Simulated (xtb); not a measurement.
# GFN0-xTB run of C4H5N (trans-Crotononitrile)

Aim: the vertical singlet–triplet gap of C4H5N (trans-Crotononitrile) at GFN0-xTB, from 2 runs. 

The results are computed with xtb 6.7.1.

14 further runs of the same task are left out: 14 set aside as unsound or not needed.

## (1) The structure to begin with

C4H5N has 10 atoms, charge 0, and is taken as a singlet. As SMILES, `C/C=C/C#N`. Geometry: relaxed at GFN2-xTB.

Bond lengths: C1–C2 1.491 Å, C2–C3 1.333 Å, C3–C4 1.407 Å, C4–N5 1.147 Å, C1–H6 1.086 Å, C1–H7 1.090 Å, C1–H8 1.090 Å, C2–H9 1.082 Å, C3–H10 1.083 Å. Some angles: C1–C2–C3 123.5°, C2–C3–C4 122.7°, C3–C4–N5 179.4°, C1–C2–H9 117.3°, C3–C2–H9 119.2°, C2–C1–H6 111.1°, C2–C1–H7 110.4°, C2–C1–H8 110.5°, C2–C3–H10 121.9°, C4–C3–H10 115.4°.

## (2) Energy and gradient at GFN0-xTB

input.inp

```
$chrg 0
$spin 0
$end
```

coord

```
$coord angs
    -0.6618500    -1.2975900     0.5001100  C
    -0.3315100     0.1373400     0.2645500  C
     0.6654200     0.5434000    -0.5222900  C
     0.9652500     1.9025500    -0.7275100  C
     1.2214800     3.0076000    -0.8991100  N
    -1.4881800    -1.4000100     1.1971300  H
    -0.9347900    -1.7838800    -0.4362600  H
     0.2021200    -1.8270900     0.9013800  H
    -0.9431700     0.8754000     0.7658600  H
     1.3052300    -0.1577200    -1.0438600  H
$end
```

Command:

```
$ xtb coord --grad --gfn 0 -I input.inp > run.log
```

Log:

```text
* xtb version 6.7.1
[...]
          :  # basis functions                  30          :
[...]
          :  # electrons                        26          :
[...]
 Zeroth order Hamiltonian       ...        0 min,  0.000 sec ( 13.837%)
[...]
         ::                     SUMMARY                     ::
         :::::::::::::::::::::::::::::::::::::::::::::::::::::
         :: total energy             -14.130842580806 Eh    ::
         :: gradient norm              0.025556240635 Eh/a0 ::
         :: HOMO-LUMO gap              3.847836100495 eV    ::
         ::.................................................::
         :: H0 energy                -14.337937965137 Eh    ::
         :: repulsion energy           0.282131201276 Eh    ::
         :: electrostat energy        -0.062196295254 Eh    ::
         :: -> Gsolv                   0.000000000000 Eh    ::
         ::    -> Gsasa                0.000000000000 Eh    ::
         ::    -> Gshift               0.000000000000 Eh    ::
         :: dispersion energy         -0.002232249468 Eh    ::
         :: short-range corr.         -0.010607272222 Eh    ::
         :: add. restraining           0.000000000000 Eh    ::
         :: total charge               0.000000000000 e     ::
         :::::::::::::::::::::::::::::::::::::::::::::::::::::
[...]
        13        2.0000           -0.4366799             -11.8827 (HOMO)
        14                         -0.2952745              -8.0348 (LUMO)
[...]
     #   Z          covCN         q      C6AA      α(0)
     1   6 C        3.756    -0.331    30.740     8.000
     2   6 C        2.899    -0.060    31.076     9.111
     3   6 C        2.891    -0.205    35.212     9.698
     4   6 C        1.906     0.494    21.302     7.445
     5   7 N        0.911    -0.662    38.103     8.935
     6   1 H        0.925     0.150     1.394     1.847
     7   1 H        0.925     0.156     1.355     1.820
     8   1 H        0.925     0.156     1.355     1.820
     9   1 H        0.925     0.148     1.406     1.854
    10   1 H        0.925     0.155     1.360     1.824
[...]
          | TOTAL ENERGY              -14.130842580806 Eh   |
          | GRADIENT NORM               0.025556240635 Eh/α |
          | HOMO-LUMO GAP               3.847836100495 eV   |
           -------------------------------------------------
[...]
```

Standard error:

```text
normal termination of xtb
```

Run time: 0.03 s. Hardware: 1 thread of Intel Xeon Platinum 8375C at 2.90GHz (Ice Lake), shared host.

## (3) The triplet

struc.tmol

```
$coord
     -1.250715235584     -2.452089722053      0.945070932187  c
     -0.626463107575      0.259534985956      0.499927046270  c
      1.257461557848      1.026877176122     -0.986985057631  c
      1.824058141795      3.595298438407     -1.374794652926  c
      2.308262666708      5.683540292424     -1.699071655912  n
     -2.812252624146     -2.645635471737      2.262247835573  h
     -1.766497084039     -3.371044639197     -0.824411919129  h
      0.381951444309     -3.452699705042      1.703361334215  h
     -1.782332988963      1.654266249497      1.447265649806  h
      2.466527229645     -0.298047604376     -1.972609512452  h
$end
```

Command:

```
$ xtb struc.tmol --grad -u 2 --json --gfn 0 -P 1 > run.log
```

Log:

```text
* xtb version 6.7.1
[...]
          :  # basis functions                  30          :
[...]
          :  # electrons                        26          :
[...]
 Zeroth order Hamiltonian       ...        0 min,  0.000 sec ( 11.113%)
[...]
         ::                     SUMMARY                     ::
         :::::::::::::::::::::::::::::::::::::::::::::::::::::
         :: total energy             -13.989437206058 Eh    ::
         :: gradient norm              0.251878634107 Eh/a0 ::
         :: HOMO-LUMO gap              1.519996741373 eV    ::
         ::.................................................::
         :: H0 energy                -14.196532590383 Eh    ::
         :: repulsion energy           0.282131201269 Eh    ::
         :: electrostat energy        -0.062196295254 Eh    ::
         :: -> Gsolv                   0.000000000000 Eh    ::
         ::    -> Gsasa                0.000000000000 Eh    ::
         ::    -> Gshift               0.000000000000 Eh    ::
         :: dispersion energy         -0.002232249468 Eh    ::
         :: short-range corr.         -0.010607272222 Eh    ::
         :: add. restraining           0.000000000000 Eh    ::
         :: total charge              -0.000000000000 e     ::
         :::::::::::::::::::::::::::::::::::::::::::::::::::::
[...]
        14        1.0000           -0.2952745              -8.0348 (HOMO)
        15                         -0.2394156              -6.5148 (LUMO)
[...]
     #   Z          covCN         q      C6AA      α(0)
     1   6 c        3.756    -0.331    30.740     8.000
     2   6 c        2.899    -0.060    31.076     9.111
     3   6 c        2.891    -0.205    35.212     9.698
     4   6 c        1.906     0.494    21.302     7.445
     5   7 n        0.911    -0.662    38.103     8.935
     6   1 h        0.925     0.150     1.394     1.847
     7   1 h        0.925     0.156     1.355     1.820
     8   1 h        0.925     0.156     1.355     1.820
     9   1 h        0.925     0.148     1.406     1.854
    10   1 h        0.925     0.155     1.360     1.824
[...]
          | TOTAL ENERGY              -13.989437206058 Eh   |
          | GRADIENT NORM               0.251878634107 Eh/α |
          | HOMO-LUMO GAP               1.519996741373 eV   |
           -------------------------------------------------
[...]
```

Standard error:

```text
normal termination of xtb
```

It took 0.03 s on 1 thread of Intel Xeon Platinum 8375C at 2.90GHz (Ice Lake), shared host.

## (4) What came out

At GFN0-xTB:

```
                                        quantity         value
                           singlet: total energy  -14.13084 Eh
                          singlet: dipole moment        6.79 D
                            singlet: HOMO energy     -11.88 eV
                            singlet: LUMO energy      -8.03 eV
                          singlet: HOMO–LUMO gap       3.85 eV
                      singlet: dispersion energy  -5.86 kJ/mol
               singlet: largest force on an atom    0.912 eV/Å
         singlet: mean polarisability (D4 model)    52.4 bohr³
                           triplet: total energy  -13.98944 Eh
                          triplet: dipole moment        8.43 D
            triplet: HOMO energy (partly filled)      -8.03 eV
                            triplet: LUMO energy      -6.51 eV
                      triplet: dispersion energy  -5.86 kJ/mol
               triplet: largest force on an atom    7.535 eV/Å
         triplet: mean polarisability (D4 model)    52.4 bohr³
vertical energy of the triplet above the singlet      3.848 eV
```

What this shows: The method runs without spin polarisation, so open shells lack the exchange term that lowers high spin: such gaps come out too high and can have the wrong sign. The largest force (singlet) is 0.91 eV/Å: the shape isn't a stationary point for this species at this level. At this shape the triplet lies 3.85 eV (89 kcal/mol) above the singlet.
